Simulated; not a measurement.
Input file for the program: R-wB97X-V/def2-TZVPPD on CH4O (SMILES CO) with ghost functions, monomers drawn apart or pushed together. Files ending in .json are basis or fitting sets from the Basis Set Exchange.

Input:
```yaml
crystal:
  periodic: [false, false, false]
  atoms:
    - {symbol: C, position_ang: [1.16902142, 0.02775074, 4.72247769]}
    - {symbol: O, position_ang: [1.40209243, 0.27551114, 3.31702271]}
    - {symbol: H, position_ang: [2.11555184, 0.06881142, 5.25844085]}
    - {symbol: H, position_ang: [0.75186176, -0.97343697, 4.78380306]}
    - {symbol: H, position_ang: [0.45835526, 0.75034889, 5.12196015]}
    - {symbol: H, position_ang: [1.84363499, 1.12246794, 3.18088184]}
basis:
  gaussian:
    orbitals: def2-TZVPPD.json
    ghost_atoms:
      - {symbol: Al, position_ang: [-0.93399048, -0.20950248, 0.66319500]}
      - {symbol: H, position_ang: [-1.00403283, -1.79703820, 0.73833161]}
      - {symbol: H, position_ang: [-0.19991915, 0.49795950, -0.56239399]}
      - {symbol: H, position_ang: [-2.12697173, 0.59237235, 1.36059115]}
hamiltonian:
  xc: {name: wB97X-V}
scf: {lower_state_search: off}
```

The head of its log:

```
WARN dft: RAYON_NUM_THREADS=1 ignored (pool sized by the plan → 1); use --threads N
Functional definition: wB97X-V
these checks for a lower state are left out or cut short: stability, starts, cluster_reference, orbital_swaps, neighbouring_geometries, increment
integrals: 0.18 GiB planned
1047 factors; their error is unknown
integrals: 0.22 GiB planned
362 factors; integrals over basis functions are off by at most 3.9e-5 eV
mean field: 1.44 GiB planned
mean field evaluation 1: about -3146.5176 eV, gradient 4.0e1 eV
mean field evaluation 2: about -3146.6866 eV, gradient 4.1e1 eV
```

**Question.** Give the final energy of this run.

**Answer.** -115.7333 hartree.
